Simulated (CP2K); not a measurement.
# HF/STO-3G run of BHF2 (SMILES FBF)

What is the vertical singlet–triplet gap of BHF2 at HF/STO-3G? 

Program for the calculation: CP2K 2026.2.

3 further runs of the same task are left out: 1 that didn't finish, 2 set aside as unsound or not needed.

**1. The molecule**

The species is BHF2 (4 atoms), meant as a singlet with charge 0. SMILES: `FBF`. The coordinates come from a PBE0-D4/def2-TZVP relaxation.

Bond lengths: F1–B2 1.313 Å, B2–F3 1.313 Å, B2–H4 1.191 Å. Angles: F1–B2–F3 118.1°, F1–B2–H4 121.0°, F3–B2–H4 121.0°.

**2. A single-point energy at HF/STO-3G**

Input file molecule.inp:

```
&GLOBAL
 PROJECT molecule
 RUN_TYPE ENERGY
 PRINT_LEVEL MEDIUM
&END GLOBAL

&FORCE_EVAL
 METHOD Quickstep
 &DFT
  BASIS_SET_FILE_NAME ./sto_3g.basis
  POTENTIAL_FILE_NAME POTENTIAL
  # Quickstep
  &QS
   METHOD GAPW
   EPS_DEFAULT 1.0E-10
  &END QS
  &MGRID
   CUTOFF 280
   REL_CUTOFF 50
   NGRIDS 4
  &END MGRID
  # no periodic images
  &POISSON
   PERIODIC NONE
   POISSON_SOLVER MULTIPOLE
  &END POISSON
  &SCF
   SCF_GUESS ATOMIC
   EPS_SCF 1.0E-07
   MAX_SCF 80
   ADDED_MOS 3
   &DIAGONALIZATION
    ALGORITHM STANDARD
   &END DIAGONALIZATION
   &MIXING
    METHOD DIRECT_P_MIXING
    ALPHA 0.4
   &END MIXING
  &END SCF
  # functional
  &XC
   &XC_FUNCTIONAL NONE
   &END XC_FUNCTIONAL
   # exact exchange
   &HF
    FRACTION 1
    &SCREENING
     EPS_SCHWARZ 1.0E-10
    &END SCREENING
    &MEMORY
     MAX_MEMORY 1050
    &END MEMORY
   &END HF
  &END XC
  # extra output
  &PRINT
   &MOMENTS
    PERIODIC F
    REFERENCE COM
    MAX_MOMENT 1
   &END MOMENTS
   &MO ON
    ENERGIES T
    OCCUPATION_NUMBERS T
    NDIGITS 6
    &EACH
     QS_SCF 0
    &END EACH
    ADD_LAST NUMERIC
   &END MO
   &LOWDIN ON
   &END LOWDIN
   &HIRSHFELD OFF
   &END HIRSHFELD
   &MO_MOLDEN ON
    NDIGITS 8
   &END MO_MOLDEN
  &END PRINT
 &END DFT
 # structure
 &SUBSYS
  # vacuum box
  &CELL
   ABC 9.2 8.5 8.2
   PERIODIC NONE
  &END CELL
  &COORD
   F      1.154300     0.456900    -0.361900
   B     -0.001900    -0.031000     0.025200
   F     -1.095400     0.528700    -0.438900
   H     -0.057000    -0.954600     0.775600
  &END COORD
  &TOPOLOGY
   &CENTER_COORDINATES
   &END CENTER_COORDINATES
  &END TOPOLOGY
  &KIND F
   BASIS_SET STO-3G
   POTENTIAL ALL
   LEBEDEV_GRID 194
   RADIAL_GRID 100
  &END KIND
  &KIND B
   BASIS_SET STO-3G
   POTENTIAL ALL
   LEBEDEV_GRID 194
   RADIAL_GRID 100
  &END KIND
  &KIND H
   BASIS_SET STO-3G
   POTENTIAL ALL
   LEBEDEV_GRID 194
   RADIAL_GRID 100
  &END KIND
 &END SUBSYS
&END FORCE_EVAL
```

Started as:

```
$ OMP_NUM_THREADS=1 cp2k.psmp -i molecule.inp > molecule.out 2>&1
```

Output, cut to the lines that bear on the results:

```text
CP2K| version string:                                       CP2K version 2026.2
[...]
 GLOBAL| Method name                                                        CP2K
[...]
 GLOBAL| Run type                                                         ENERGY
[...]
 DFT| Spin restricted Kohn-Sham (RKS) calculation                            RKS
 DFT| Multiplicity                                                             1
[...]
 DFT| Charge                                                                   0
[...]
 QS| Method:                                                                GAPW
[...]
 QS| Density cutoff [a.u.]:                                                140.0
[...]
 QS| Relative density cutoff [a.u.]:                                        25.0
[...]
                             - Atoms:                                          4
[...]
                             - Spherical basis functions:                     16
[...]
 Number of electrons:                                                         24
[...]
     1 P_Mix/Diag. 0.40E+00    0.4     1.54173233      -220.7905017394 -2.21E+02
[...]
    15 DIIS/Diag.  0.34E-07    0.2     0.00000006      -221.1366263189 -5.68E-14
  *** SCF run converged in    15 steps ***
[...]
  Overlap energy of the core charge distribution:               0.00001727777815
  Self energy of the core charge distribution:               -226.78959113727268
  Core Hamiltonian energy:                                    -12.86975841423789
  Hartree energy:                                              54.06982665744124
  Exchange-correlation energy:                                  0.00000000000000
  Hartree-Fock Exchange energy:                               -24.81305413438526
[...]
                     Mulliken Population Analysis
 #  Atom  Element  Kind  Atomic population                           Net charge
       1     F        1          9.203916                             -0.203916
       2     B        2          4.511872                              0.488128
       3     F        1          9.203913                             -0.203913
       4     H        3          1.080298                             -0.080298
 # Total charge                             24.000000                  0.000000
[...]
  Dipole moment [Debye]
    X= -0.1616100E-01 Y= -0.2638103E+00 Z=  0.2144089E+00  Total=      0.3403354
 ENERGY| Total FORCE_EVAL ( QS ) energy [hartree]           -221.136626318938568
[...]
```

Run time: 3.6 s. Hardware: 1 thread of Arm Neoverse V1, shared host; peak memory 0.4 GiB.

**3. The triplet at the same level**

Input file job.inp:

```
&GLOBAL
  PROJECT job
  RUN_TYPE ENERGY
  PRINT_LEVEL MEDIUM
&END GLOBAL

&FORCE_EVAL
  METHOD QUICKSTEP
  &DFT
    BASIS_SET_FILE_NAME ./sto_3g.basis
    POTENTIAL_FILE_NAME POTENTIAL
    MULTIPLICITY 3
    UKS T
    # Quickstep
    &QS
      METHOD GAPW
      EPS_DEFAULT 1.0E-10
    &END QS
    &MGRID
      CUTOFF 280
      REL_CUTOFF 50
      NGRIDS 4
    &END MGRID
    &POISSON
      PERIODIC NONE
      POISSON_SOLVER MULTIPOLE
    &END POISSON
    &SCF
      SCF_GUESS ATOMIC
      EPS_SCF 1.0E-06
      MAX_SCF 40
      &OT
        MINIMIZER CG
        PRECONDITIONER FULL_SINGLE_INVERSE
        LINESEARCH 3PNT
      &END OT
      &OUTER_SCF
        EPS_SCF 1.0E-06
        MAX_SCF 10
      &END OUTER_SCF
    &END SCF
    # exchange and correlation
    &XC
      &XC_FUNCTIONAL NONE
      &END XC_FUNCTIONAL
      &HF
        FRACTION 1
        &SCREENING
          EPS_SCHWARZ 1.0E-10
        &END SCREENING
        &MEMORY
          MAX_MEMORY 1050
        &END MEMORY
      &END HF
    &END XC
    &PRINT
      &MOMENTS
        PERIODIC F
        REFERENCE COM
        MAX_MOMENT 1
      &END MOMENTS
      &MO_CUBES
        NLUMO 1
        NHOMO -1
        WRITE_CUBE F
      &END MO_CUBES
      &LOWDIN ON
      &END LOWDIN
      &HIRSHFELD OFF
      &END HIRSHFELD
    &END PRINT
  &END DFT
  &SUBSYS
    # vacuum box
    &CELL
      ABC 9.2 8.5 8.2
      PERIODIC NONE
    &END CELL
    &COORD
      UNIT bohr
      F      2.1813109     0.8634159    -0.6838919
      B     -0.0035905    -0.0585815     0.0476211
      F     -2.0700060     0.9990982    -0.8294008
      H     -0.1077144    -1.8039326     1.4656716
    &END COORD
    &TOPOLOGY
      &CENTER_COORDINATES
      &END CENTER_COORDINATES
    &END TOPOLOGY
    &KIND F
      BASIS_SET STO-3G
      POTENTIAL ALL
      LEBEDEV_GRID 194
      RADIAL_GRID 100
    &END KIND
    &KIND B
      BASIS_SET STO-3G
      POTENTIAL ALL
      LEBEDEV_GRID 194
      RADIAL_GRID 100
    &END KIND
    &KIND H
      BASIS_SET STO-3G
      POTENTIAL ALL
      LEBEDEV_GRID 194
      RADIAL_GRID 100
    &END KIND
  &END SUBSYS
&END FORCE_EVAL
```

Started as:

```
$ OMP_NUM_THREADS=1 cp2k.psmp -i job.inp -o job.out
```

Output, cut to the lines that bear on the results:

```text
CP2K| version string:                                       CP2K version 2026.2
[...]
 GLOBAL| Method name                                                        CP2K
[...]
 GLOBAL| Run type                                                         ENERGY
[...]
 DFT| Spin unrestricted (spin-polarized) Kohn-Sham calculation               UKS
 DFT| Multiplicity                                                             3
[...]
 DFT| Charge                                                                   0
[...]
 QS| Method:                                                                GAPW
[...]
 QS| Density cutoff [a.u.]:                                                140.0
[...]
 QS| Relative density cutoff [a.u.]:                                        25.0
[...]
                             - Atoms:                                          4
[...]
                             - Spherical basis functions:                     16
[...]
 Number of electrons:                                                         13
[...]
     1 OT CG       0.64E-01    0.4     0.70009710      -214.0895451897 -2.14E+02
[...]
     4 OT CG       0.25E-01    0.3     0.00000072      -220.8373239792 -6.39E-12
  *** SCF run converged in     4 steps ***
[...]
  Overlap energy of the core charge distribution:               0.00001727777432
  Self energy of the core charge distribution:               -226.78959113727268
  Core Hamiltonian energy:                                    -13.13598436441697
  Hartree energy:                                              54.61688476403641
  Exchange-correlation energy:                                  0.00000000000000
  Hartree-Fock Exchange energy:                               -24.73470915864083
[...]
                     Mulliken Population Analysis
 #  Atom  Element  Kind  Atomic population (alpha,beta) Net charge  Spin moment
       1     F        1         4.670502     4.557334    -0.227836     0.113168
       2     B        2         2.933829     2.022494     0.043676     0.911335
       3     F        1         4.854841     3.922598     0.222561     0.932243
       4     H        3         0.540828     0.497574    -0.038401     0.043254
 # Total charge and spin       13.000000    11.000000     0.000000     2.000000
[...]
 HOMO - LUMO gap [eV] :   11.775267
 ENERGY| Total FORCE_EVAL ( QS ) energy [hartree]           -220.837323979249618
[...]
```

It took 2.1 min on 1 thread of Arm Neoverse V1, shared host; peak memory 0.42 GiB.

**4. What came out**

Level: HF/STO-3G.

| quantity | value |
| --- | --- |
| singlet: total energy | -221.13663 Eh |
| singlet: dipole moment | 0.34 D |
| singlet: HOMO energy | -11.59 eV |
| singlet: LUMO energy | 8.41 eV |
| singlet: HOMO–LUMO gap | 20.00 eV |
| triplet: total energy | -220.83732 Eh |
| triplet: dipole moment | 3.05 D |
| triplet: HOMO energy (highest over α and β) | -2.80 eV |
| triplet: LUMO energy (lowest over α and β) | 1.32 eV |
| triplet: ⟨S²⟩ | 2.004 |
| vertical energy of the triplet above the singlet | 8.144 eV |

**Reading.** At this shape the triplet lies 8.14 eV (188 kcal/mol) above the singlet. In a minimal basis such a difference can be off by several eV, whatever the method.
